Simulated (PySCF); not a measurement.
# [NO2]+ (SMILES O=[N+]=O): RPA@PBE/STO-6G

Aim: the vertical ionisation energy of [NO2]+ at RPA@PBE/STO-6G, from 2 runs. Input form: a Python script.

Program for the calculation: PySCF 2.14.0.

## 1. The structure to begin with

[NO2]+: 3 atoms, total charge +1, spin state singlet. SMILES: `O=[N+]=O`. Geometry: relaxed at GFN2-xTB.

Bond lengths: O1–N2 1.091 Å, N2–O3 1.091 Å. Angles: O1–N2–O3 180.0°.

## 2. A single-point energy at RPA@PBE/STO-6G

Input file job.py:

```python
from pyscf import gto, dft
from pyscf.gw.rpa import RPA

molecule = gto.M(
    atom='''
O     -1.064294     1.721900    -0.389284
N     -0.000019    -0.000019     0.000000
O      1.064313    -1.721881     0.389284
''',
    charge=1,
    basis='sto-6g',
    unit='bohr',
    spin=0,
    max_memory=1860,
    verbose=3,
)

ks = dft.RKS(molecule, xc='pbe')
ks.grids.level = 5
ks.conv_tol = 1e-10
ks.kernel()
if not ks.converged:
    ks = ks.newton().run(ks.mo_coeff, ks.mo_occ)

rpa = RPA(ks, frozen=3)
rpa.kernel()
e_exx = ks.to_hf().energy_tot(ks.make_rdm1())
energy = e_exx + rpa.e_corr
print('E = %.10f Eh' % energy)
```

The run is started by

```bash
$ OMP_NUM_THREADS=1 python job.py
```

What it wrote:

```text
converged SCF energy = -203.637158532618

WARN: Even tempered Gaussians are generated as DF auxbasis for  O N

E(RPA) = -203.175382008875  E_corr = -0.368924156575452  E_hf = -202.8064578523
E = -203.1797731953 Eh
```

It took 2.2 s on 1 thread of Arm Neoverse V2, shared host; peak memory 0.18 GiB.

## 3. Doublet [NO2]2+ at the same level

Input file input.py:

```python
from pyscf import gto, dft
from pyscf.gw.urpa import URPA

mol = gto.Mole()
mol.atom = [
    ('O', (-0.563200, 0.911190, -0.206000)),
    ('N', (-0.000010, -0.000010, -0.000000)),
    ('O', (0.563210, -0.911180, 0.206000)),
]
mol.basis = 'sto-6g'
mol.charge = 2
mol.verbose = 4
mol.max_memory = 1860
mol.spin = 1
mol.build()

mf = dft.UKS(mol)
mf.xc = 'pbe'
mf.grids.level = 5
mf.conv_tol = 1e-10
mf.kernel()
if not mf.converged:
    mf = mf.newton().run(mf.mo_coeff, mf.mo_occ)

rpa = URPA(mf, frozen=3)
rpa.kernel()
e_exx = mf.to_hf().energy_tot(mf.make_rdm1())
e_tot = e_exx + rpa.e_corr
print('E(%s) = %.9f' % ('PBE', e_tot))
```

The run is started by

```bash
$ OMP_NUM_THREADS=1 python input.py
```

What it wrote:

```text
PySCF version 2.14.0

[INPUT] num. atoms = 3
[INPUT] num. electrons = 21
[INPUT] charge = 2
[INPUT] spin (= nelec alpha-beta = 2S) = 1
[INPUT] symmetry False subgroup None
[INPUT] Mole.unit = angstrom
[INPUT] Symbol           X                Y                Z      unit          X                Y                Z       unit  Magmom
[INPUT]  1 O     -0.563200000000   0.911190000000  -0.206000000000 AA   -1.064293753355   1.721899547442  -0.389283581660 Bohr   0.0
[INPUT]  2 N     -0.000010000000  -0.000010000000   0.000000000000 AA   -0.000018897261  -0.000018897261   0.000000000000 Bohr   0.0
[INPUT]  3 O      0.563210000000  -0.911180000000   0.206000000000 AA    1.064312650616  -1.721880650181   0.389283581660 Bohr   0.0

nuclear repulsion = 69.856929396042
number of shells = 9
number of NR pGTOs = 90
number of NR cGTOs = 15
basis = sto-6g
ecp = {}

[... 36 lines left out ...]
WARN: beta  nocc = 10  HOMO -0.334299652040917 >= LUMO -0.334299623606948
[... 38 lines left out ...]
converged SCF energy = -202.696052165511  <S^2> = 0.76027362  2S+1 = 2.0102474
[... 7 lines left out ...]
WARN: Even tempered Gaussians are generated as DF auxbasis for  O N
[... 10 lines left out ...]
E(PBE) = -202.305126912
```

It took 2.8 s on 1 thread of Arm Neoverse V2, shared host; peak memory 0.18 GiB.

## 4. Results

Level: RPA@PBE/STO-6G, 3 core orbitals frozen.

| quantity | value |
| --- | --- |
| singlet [NO2]+: total energy | -203.17977 Eh |
| singlet [NO2]+: HOMO energy (PBE Kohn–Sham orbitals) | -19.32 eV |
| singlet [NO2]+: LUMO energy (PBE Kohn–Sham orbitals) | -12.00 eV |
| singlet [NO2]+: HOMO–LUMO gap (PBE Kohn–Sham orbitals) | 7.32 eV |
| singlet [NO2]+: RPA correlation energy (valence) | -368.9 mEh |
| doublet [NO2]2+: total energy | -202.30513 Eh |
| doublet [NO2]2+: HOMO energy (PBE Kohn–Sham orbitals) (highest over α and β) | -32.18 eV |
| doublet [NO2]2+: LUMO energy (PBE Kohn–Sham orbitals) (lowest over α and β) | -31.75 eV |
| doublet [NO2]2+: RPA correlation energy (valence) | -359.7 mEh |
| doublet [NO2]2+: ⟨S²⟩ | 0.760 |
| vertical ionisation energy (to the doublet dication) | 23.800 eV |

The vertical ionisation energy comes to 23.80 eV (2296 kJ/mol). Mulliken charges (singlet [NO2]+) of the mean-field density run from +0.26 on O1 to +0.48 on N2.
